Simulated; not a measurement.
Computed with an electronic-structure code on PBE0-D4/def2-TZVP structures; ΔE is electronic, products minus reactants. CCSD(T)/CBS is the MP2 limit (def2-TZVPP, def2-QZVPP) plus CCSD(T) − MP2 in def2-TZVPP, frozen cores. This one scheme is used for every species. Functionals use def2-TZVPP. B3LYP here is the variant with VWN-RPA as its local correlation; programs differ in this. One conformer a species, not always the lowest.

`N#COC=O` + CH₃OH → `COC#N` + `O=CO`  (substitution at a C–O bond)

```json
{"level": "LDA (SPW92)", "ΔE (kJ/mol)": "-59.6", "difference from CCSD(T)/CBS": "-6.7"}
{"level": "revPBE-D4", "ΔE (kJ/mol)": "-53.9", "difference from CCSD(T)/CBS": "-1.0"}
{"level": "B3LYP-D4", "ΔE (kJ/mol)": "-56.4", "difference from CCSD(T)/CBS": "-3.5"}
{"level": "r2SCAN0-D4", "ΔE (kJ/mol)": "-59.8", "difference from CCSD(T)/CBS": "-6.9"}
{"level": "BHLYP-D4", "ΔE (kJ/mol)": "-59.7", "difference from CCSD(T)/CBS": "-6.8"}
{"level": "ωB97X-V", "ΔE (kJ/mol)": "-57.7", "difference from CCSD(T)/CBS": "-4.8"}
{"level": "revPBE", "ΔE (kJ/mol)": "-55.1", "difference from CCSD(T)/CBS": "-2.2"}
{"level": "BLYP", "ΔE (kJ/mol)": "-54.7", "difference from CCSD(T)/CBS": "-1.8"}
{"level": "PBE0", "ΔE (kJ/mol)": "-58.5", "difference from CCSD(T)/CBS": "-5.6"}
{"level": "B3LYP", "ΔE (kJ/mol)": "-57.1", "difference from CCSD(T)/CBS": "-4.2"}
{"level": "r2SCANh", "ΔE (kJ/mol)": "-58.9", "difference from CCSD(T)/CBS": "-6.0"}
{"level": "RPA@PBE/def2-TZVPP", "ΔE (kJ/mol)": "-51.7", "difference from CCSD(T)/CBS": "1.2"}
{"level": "MP2/def2-SVP", "ΔE (kJ/mol)": "-56.5", "difference from CCSD(T)/CBS": "-3.6"}
{"level": "MP2/def2-TZVPP", "ΔE (kJ/mol)": "-53.5", "difference from CCSD(T)/CBS": "-0.6"}
{"level": "SCS-MP2/def2-TZVPP", "ΔE (kJ/mol)": "-52.5", "difference from CCSD(T)/CBS": "0.4"}
{"level": "CCSD/def2-TZVPP", "ΔE (kJ/mol)": "-53.7", "difference from CCSD(T)/CBS": "-0.8"}
{"level": "CCSD(T)/CBS", "ΔE (kJ/mol)": "-52.9", "difference from CCSD(T)/CBS": "0"}
```

Largest T1 diagnostic among the species: 0.017.

In def2-TZVPP, CCSD(T) changes the Hartree–Fock value by +10.4 kJ/mol (the triples alone add +0.7 kJ/mol) and MP2 changes it by +9.8 kJ/mol. From BLYP to BHLYP (50 % exact exchange), in def2-TZVPP and without D4, ΔE moves by −5.4 kJ/mol.

CCSD(T)/CBS has its own doubt, a few kJ/mol and more with outer-core shells, so smaller differences from it don't rank the levels.

Wall times of runs on species here (5 to 7 atoms): CCSD(T)/def2-SVP single point (4 runs), 0.55 to 2.5 s each; PBE0-D4/def2-TZVPP single point (4 runs), 0.9 to 1.9 s each; B3LYP-D4/def2-TZVPP single point (4 runs), 1.1 to 2.5 s each; wB97X-V/def2-TZVPP single point (4 runs), 2.3 to 6 s each; CCSD(T)/def2-TZVPP single point (4 runs), 6.5 to 48 s each; CCSD(T)/def2-QZVPP single point (2 runs), 87 s to 8 min each. They ran on 2 threads of various AMD EPYC, Arm Neoverse and Intel Xeon processors (where recorded). Some hosts were shared, so the times are rough. The program was a development build.
